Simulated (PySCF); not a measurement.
Compound: C5H10O.
Numbering: `[CH2:1]=[CH:2][O:3][CH:4]([CH3:5])[CH3:6]` (hydrogens: H7, H8 on C1; H9 on C2; H10 on C4; H11, H12, H13 on C5; H14, H15, H16 on C6)

Cartesian coordinates in Å at the PBE0-D3(BJ)/def2-SVP level; atoms count from 1:
```
atom  x, y, z in Å
C1     2.237   -0.676    0.448
C2     1.453    0.115    1.190
O3     0.242    0.615    0.906
C4    -0.381    0.285   -0.330
C5    -1.393    1.379   -0.601
C6    -1.011   -1.096   -0.259
H7     1.962   -1.054   -0.538
H8     3.211   -0.964    0.845
H9     1.776    0.458    2.179
H10    0.389    0.304   -1.124
H11   -2.149    1.405    0.199
H12   -0.900    2.360   -0.640
H13   -1.904    1.204   -1.559
H14   -1.495   -1.348   -1.214
H15   -0.263   -1.869   -0.037
H16   -1.774   -1.118    0.534
```

The closed-shell ground state was solved at several levels (PySCF, density fitting, gas phase, non-relativistic).

```csv
level,basis functions,HOMO (eV),LUMO (eV),gap (eV),dipole (D)
LDA/pcSseg-1,152,-5.54,-0.31,5.23,1.09
BLYP/pcSseg-1,152,-5.19,0.06,5.25,1.05
OPBE/pcSseg-1,152,-5.28,0.09,5.37,1.09
BHandHLYP/pcSseg-1,152,-7.62,2.03,9.65,1.05
B3LYP/pcJ-1,262,-6.32,0.70,7.02,1.02
KT3/pcSseg-1,152,-5.37,0.00,5.37,1.05
PBE0/cc-pVDZ,134,-6.37,1.21,7.58,0.98
```

What might CAM-B3LYP/pcSseg-2 (356 basis functions) give for the same quantities?

HOMO -7.93 eV, LUMO 1.32 eV, gap 9.25 eV, dipole 1.07 D.

Over all these levels, which gives the widest orbital gap and which the narrowest?

BHandHLYP/pcSseg-1 (global hybrid, 50 % exact exchange) has the widest, 9.65 eV, and LDA/pcSseg-1 (LDA) the narrowest, 5.23 eV. The two share the basis. From the narrowest to the widest the HOMO moves by -2.08 eV and the LUMO by +2.34 eV.

How far do the dipole and the HOMO energy spread over the levels?

The dipole runs from 0.98 to 1.09 D (mean 1.05 D) and the HOMO from -7.93 to -5.19 eV.

One conformer stands for the species.

Run times: 8 timed runs behind this (inputs of 16 atoms) took 12 to 58 s of wall time each (median 28 s), on one thread of Arm Neoverse N1 or Arm Neoverse V1 (where recorded). Among them: PBE0/cc-pVDZ NMR shielding, 12 s; BHandHLYP/pcSseg-1 NMR shielding, 24 s; B3LYP/pcJ-1 indirect spin-spin coupling, 27 s; LDA/pcSseg-1 NMR shielding, 28 s; OPBE/pcSseg-1 NMR shielding, 37 s; CAM-B3LYP/pcSseg-2 NMR shielding, 58 s. This isn't a like-for-like benchmark. Some hosts were shared with other jobs, which can slow a run.
